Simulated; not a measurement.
Input file:

```yaml
crystal:
  periodic: [false, false, false]
  atoms:
    - {symbol: Ge, position_ang: [-0.000036, -0.386509, 2.254376]}
    - {symbol: O, position_ang: [0.000152, -0.329705, 0.513955]}
    - {symbol: Ge, position_ang: [-0.000033, -0.440010, -1.280941]}
    - {symbol: H, position_ang: [-0.000084, 1.156224, -1.487390]}
basis:
  gaussian: {orbitals: cc-pVDZ, point_charges: [{charge: 1.00, position_ang: [4.370, -0.960, -0.677]}]}
total_charge: 1
correlation: {active_space: {window: {electrons: 2, orbitals: 2}, states: [{multiplicity: 1, irrep: Sigma, weights: [1]}]}}
```

```sh
$ dft run in.yaml --threads 1 --pin off --events-out ev --progress --plain --max-ram 2393MiB
```

One thing in this input was set wrong on purpose, beside settings that are merely unusual. What is the gravest fault, and what does the program do?

Irrep not in the group. How the run ends: stopped by an error.
```
1429 factors; integrals over basis functions are off by at most 1.9e-7 eV
mean field evaluation 1: about -114979.2096 eV, gradient 7.0e1 eV
mean field evaluation 2: about -114979.2502 eV, gradient 7.0e1 eV
mean field evaluation 4: about -114989.2189 eV, gradient 5.8e0 eV
mean field evaluation 8: about -114989.3686 eV, gradient 1.7e-1 eV
mean field evaluation 16: about -114963.8619 eV, gradient 1.4e1 eV
mean field -114989.36876732 eV, -4225.7813596055 hartree, gradient 1.7e-6 eV, S^2 0.000000; 1 other end points of the search recorded, 0 dependent functions left out
reference -114989.36876732 eV, -4225.7813596055 hartree; 36, 36 occupied and 37, 37 virtual orbitals, 1429 factors
Error: the irrep Sigma is not accepted for these orbitals, which take A, or 1 to 1
```

Timing: the run behind this (4 atoms in its input) lasted 2.4 s of wall time on one thread of Arm Neoverse V2. The host was shared, and the program was a development build.
